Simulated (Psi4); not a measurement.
**wB97X-D/def2-SVP (sweep point 4) run of SiH2S2 (SMILES S[Si]S)**

Aim: the vertical electron affinity of SiH2S2 at wB97X-D/def2-SVP (sweep point 4), from 2 runs. 

The results are computed with Psi4 1.11.

4 further runs of the same task are left out: 4 set aside as unsound or not needed.

### Step 1. The molecule

SiH2S2: 5 atoms, total charge 0, spin state singlet. SMILES: `S[Si]S`. The shape is that of a PBE0-D4/def2-TZVP optimisation. This is one conformer, not always the lowest.

Bond lengths: S1–Si2 2.140 Å, Si2–S3 2.145 Å, S1–H4 1.344 Å, S3–H5 1.346 Å. Angles: S1–Si2–S3 98.2°, Si2–S1–H4 94.8°, Si2–S3–H5 101.2°.

### Step 2. The energy at wB97X-D/def2-SVP (sweep point 4)

File input.inp:

```
memory 1600 mb

molecule {
  0 1
  S     -1.21074753    -1.93470161    -1.02271978
  Si    -1.23814856     1.83095564     0.44937687
  S      2.69569432     2.11139100     1.38743692
  H     -3.69384766    -1.96947257    -1.55921303
  H      3.54153573    -0.17744528     0.66688435
  units au
  symmetry c1
}

set basis def2-SVP
set puream true
set scf_type pk
set dft_radial_points 50
set dft_spherical_points 194

e_tot, wfn = energy('wb97x-d', return_wfn=True)
```

Run with:

```console
$ psi4 input.inp input.out -n 1
```

input.out:

```text
[...]
  Running in c1 symmetry.
[...]
  Nuclear repulsion =  175.698373813974484
[...]
  Multiplicity = 1
[...]
  Nalpha       = 24
  Nbeta        = 24
[...]
    Number of basis functions: 64
[...]
   @RKS iter   1: -1086.70838819937762   -3.70199e-01   4.23743e-03 DIIS/ADIIS
[...]
   @RKS iter   8: -1086.75434190144551   -2.89995e-08   6.29956e-07 DIIS
[...]
    Orbital Energies [Eh]
    ---------------------
    Doubly Occupied:
       1A    -89.022367     2A    -89.016912     3A    -66.299780
       4A     -8.074142     5A     -8.068631     6A     -6.027416
       7A     -6.023890     8A     -6.022147     9A     -6.020861
      10A     -6.018047    11A     -6.015424    12A     -5.433221
      13A     -3.782178    14A     -3.779528    15A     -3.776112
      16A     -0.860347    17A     -0.824896    18A     -0.582205
      19A     -0.524493    20A     -0.466418    21A     -0.401875
      22A     -0.392894    23A     -0.347235    24A     -0.326331
[...]
  @RKS Final Energy: -1086.75434190144551
   => Energetics <=
    Nuclear Repulsion Energy =            175.6983738139744844
    One-Electron Energy =               -1852.1415848561882740
    Two-Electron Energy =                 642.8321830606759022
    DFT Exchange-Correlation Energy =     -53.1425880783140556
    Empirical Dispersion Energy =          -0.0007258415937361
    VV10 Nonlocal Energy =                  0.0000000000000000
    Total Energy =                      -1086.7543419014457413
[...]
 Multipole Moments:
 ------------------------------------------------------------------------------------
     Multipole            Electronic (a.u.)      Nuclear  (a.u.)        Total (a.u.)
 ------------------------------------------------------------------------------------
 L = 1.  Multiply by 2.5417464519 to convert [e a0] to [Debye]
 Dipole X            :         -0.1109518           -0.2084042           -0.3193560
 Dipole Y            :          1.2854112           -1.6423088           -0.3568976
 Dipole Z            :          0.4812825           -0.6886525           -0.2073700
 Magnitude           :                                                    0.5218874
[...]
```

It took 3.9 s on 1 thread of Intel Xeon Platinum 8259CL at 2.50GHz (Skylake/Cascade Lake), shared host; peak memory 0.31 GiB.

### Step 3. The doublet anion at the same level

File calc.in:

```
memory 1600 mb

molecule {
  -1 2
  S     -1.21074753    -1.93470161    -1.02271978
  Si    -1.23814856     1.83095564     0.44937687
  S      2.69569432     2.11139100     1.38743692
  H     -3.69384766    -1.96947257    -1.55921303
  H      3.54153573    -0.17744528     0.66688435
  units au
  symmetry c1
}

set globals {
  basis                def2-SVP
  reference            uks
  puream               true
  scf_type             pk
  dft_radial_points    50
  dft_spherical_points 194
  maxiter              150
}

energy("wb97x-d")
print_variables()
```

Run with:

```console
$ psi4 -n 1 calc.in calc.out
```

calc.out:

```text
[...]
  Running in c1 symmetry.
[...]
  Nuclear repulsion =  175.698373813974484
[...]
  Multiplicity = 2
[...]
  Nalpha       = 25
  Nbeta        = 24
[...]
    Number of basis functions: 64
[...]
   @UKS iter   1: -1086.66758004107396   -3.29391e-01   5.55992e-03 ADIIS/DIIS
[...]
   @UKS iter   9: -1086.75843839999607   -1.94605e-08   4.05039e-07 DIIS
[...]
   @S^2 Observed:                7.550522446E-01
[...]
    Orbital Energies [Eh]
    ---------------------
    Alpha Occupied:
       1A    -88.803905     2A    -88.798221     3A    -66.029117
       4A     -7.855708     5A     -7.850037     6A     -5.810072
       7A     -5.805579     8A     -5.804579     9A     -5.801940
      10A     -5.799677    11A     -5.796332    12A     -5.164932
      13A     -3.513323    14A     -3.512221    15A     -3.510089
      16A     -0.645829    17A     -0.614015    18A     -0.366613
      19A     -0.318394    20A     -0.260029    21A     -0.192331
      22A     -0.188475    23A     -0.146887    24A     -0.106034
      25A      0.009553
    Alpha Virtual:
[...]
  @UKS Final Energy: -1086.75843839999607
   => Energetics <=
    Nuclear Repulsion Energy =            175.6983738139744844
    One-Electron Energy =               -1862.9964789992839087
    Two-Electron Energy =                 653.8378627885948617
    DFT Exchange-Correlation Energy =     -53.2974701616875990
    Empirical Dispersion Energy =          -0.0007258415937361
    VV10 Nonlocal Energy =                  0.0000000000000000
    Total Energy =                      -1086.7584383999958391
[...]
 Multipole Moments:
 ------------------------------------------------------------------------------------
     Multipole            Electronic (a.u.)      Nuclear  (a.u.)        Total (a.u.)
 ------------------------------------------------------------------------------------
 L = 1.  Multiply by 2.5417464519 to convert [e a0] to [Debye]
 Dipole X            :          0.6256936           -0.2084042            0.4172894
 Dipole Y            :          0.7319884           -1.6423088           -0.9103204
 Dipole Z            :          0.4191517           -0.6886525           -0.2695008
 Magnitude           :                                                    1.0370363
[...]
```

It took 4.8 s on 1 thread of Intel Xeon Platinum 8259CL at 2.50GHz (Skylake/Cascade Lake), shared host; peak memory 0.31 GiB.

### Step 4. Results

At wB97X-D/def2-SVP (sweep point 4):

```
                                         quantity           value
                     singlet SiH2S2: total energy  -1086.75434 Eh
                    singlet SiH2S2: dipole moment          1.33 D
                      singlet SiH2S2: HOMO energy        -8.88 eV
                      singlet SiH2S2: LUMO energy        -0.42 eV
                    singlet SiH2S2: HOMO–LUMO gap         8.46 eV
                singlet SiH2S2: dispersion energy    -1.91 kJ/mol
                      doublet anion: total energy  -1086.75844 Eh
doublet anion: HOMO energy (highest over α and β)         0.26 eV
 doublet anion: LUMO energy (lowest over α and β)         6.39 eV
                 doublet anion: dispersion energy    -1.91 kJ/mol
                              doublet anion: ⟨S²⟩           0.755
vertical electron affinity (to the doublet anion)        0.111 eV
```

In words: At fixed nuclei the extra electron is bound by 0.11 eV (2.6 kcal/mol). The basis has no diffuse functions, so the error can be as large as this value. The HOMO (doublet anion) lies at positive energy, 0.26 eV; only total energies tell whether the electron is bound.
